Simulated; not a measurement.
Related cells compared by their lattice constants.

Cell A: CePd3 (Cu3Au type, Pm-3m), 4 atoms in the cell; this is a cell from a database of computed structures that this text hasn't matched to a measured one; spin state with PBE: net moment 0.3 μB a cell, k-point mesh 12×12×12 on the run's own vectors.
```yaml
crystal:
  lattice:
    - [4.16698, 0.00000, 0.00000]
    - [0.00000, 4.16698, 0.00000]
    - [0.00000, 0.00000, 4.16698]
  atoms:
    - { symbol: Ce, position: [0.00000, 0.00000, 0.00000] }
    - { symbol: Pd, position: [0.50000, 0.00000, 0.50000] }
    - { symbol: Pd, position: [0.00000, 0.50000, 0.50000] }
    - { symbol: Pd, position: [0.50000, 0.50000, 0.00000] }
```

Cell B: CePd3B (cubic perovskite, Pm-3m), 5 atoms in the cell; this is a hypothetical cell, made from the CePd3 structure by adding B at the body centre; spin state with PBE: net moment 0.8 μB a cell, k-point mesh 12×12×12 on the run's own vectors.
```
CELL_PARAMETERS angstrom
      4.37892     0.00000     0.00000
      0.00000     4.37892     0.00000
      0.00000     0.00000     4.37892
ATOMIC_POSITIONS crystal
  Ce 0.00000 0.00000 0.00000
  Pd 0.50000 0.00000 0.50000
  Pd 0.00000 0.50000 0.50000
  Pd 0.50000 0.50000 0.00000
  B  0.50000 0.50000 0.50000
```

Plane-wave PAW calculations with the program, its default PAW set. Each column's cells are at rest at that level. No structure search was made; lower ones may exist. The meshes named are those of the closing points. Distinct lengths of the conventional cell; for sheets those of the run's cell.

Values (Å):

```
cell    PBE
----  -----
A     4.167
B     4.379
```

With PBE the first length of B exceeds that of A by 0.212 Å.
